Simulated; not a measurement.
Compare A (`C=NC(C)=S`) with its isomer B (`CC1(S)C=N1`).

Calculated with an electronic-structure code (gas phase, PBE0-D4/def2-TZVP geometries, no zero-point term in ΔE). CBS: MP2 limit from def2 TZ/QZ plus the TZ coupled-cluster correction, frozen cores. DFT in def2-TZVPP. B3LYP here is the variant with VWN-RPA as its local correlation; programs differ in this. Each species was taken in one conformer, which may not be the lowest.

(1) Which is lower in electronic energy at CCSD(T)/CBS, and by how much? (An estimate is asked.)

(2) Give E(B) − E(A) in kcal/mol with B3LYP, PBE0-D4, B2PLYP, ωB97M-V, CCSD(T)/def2-TZVPP, HF/def2-TZVPP, r2SCAN-D4. (Estimate.)

Largest T1 diagnostic: 0.017.

Results:

(1) The calculation gave: A, by 24.5 kcal/mol.

(2) Computed: B3LYP 29.3, PBE0-D4 24.2, B2PLYP 27.6, ωB97M-V 24.1, CCSD(T)/def2-TZVPP 24.8, HF/def2-TZVPP 28.8, r2SCAN-D4 26.4. None reverses the order clearly.

In def2-TZVPP, CCSD(T) changes the Hartree–Fock value by −4.0 kcal/mol (the triples alone add +0.5 kcal/mol) and MP2 changes it by −6.0 kcal/mol. From PBE to PBE0 (25 % exact exchange), in def2-TZVPP and without D4, E(B) − E(A) moves by −1.7 kcal/mol.

Wall times of runs on species here (10 atoms): PBE0-D4/def2-TZVPP single point (2 runs), 1.9 to 3.1 s each; PBE0-D4/def2-TZVP vibrational analysis, 2.3 min. They ran on 4 threads of Arm Neoverse V2 (where recorded). Some hosts were shared, and the program was a development build.
